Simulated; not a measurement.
Chalcopyrite ZnGeP2 was calculated with revPBE (plane waves, PAW).

Numerical settings: plane-wave cutoff 520 eV, 10×10×10 k mesh, Fermi–Dirac smearing 0.01 eV, scalar-relativistic PAW data made under PBE.

On both sides of the equilibrium volume: at 20.506 Å³/atom the pressure is 1.48 GPa and the direct gap at Γ 1.254 eV; at 21.343 Å³/atom they are -1.31 GPa and 0.987 eV. The fitted bulk modulus is 69.6 GPa.

Question: Work out the volume deformation potential of this gap and its pressure coefficient, in two ways.

Answer: a_V = dE_g/d ln V = (0.987 − 1.254)/ln(21.343/20.506) = -6.67 eV. Since dP = −B d ln V, dE_g/dP = −a_V/B = 96 meV/GPa. Straight from the pressures: (1.254 − 0.987)/(1.48 − (-1.31)) = 96 meV/GPa. At this level and over this range the gap at Γ widens under pressure.

Spin–orbit coupling is not included.
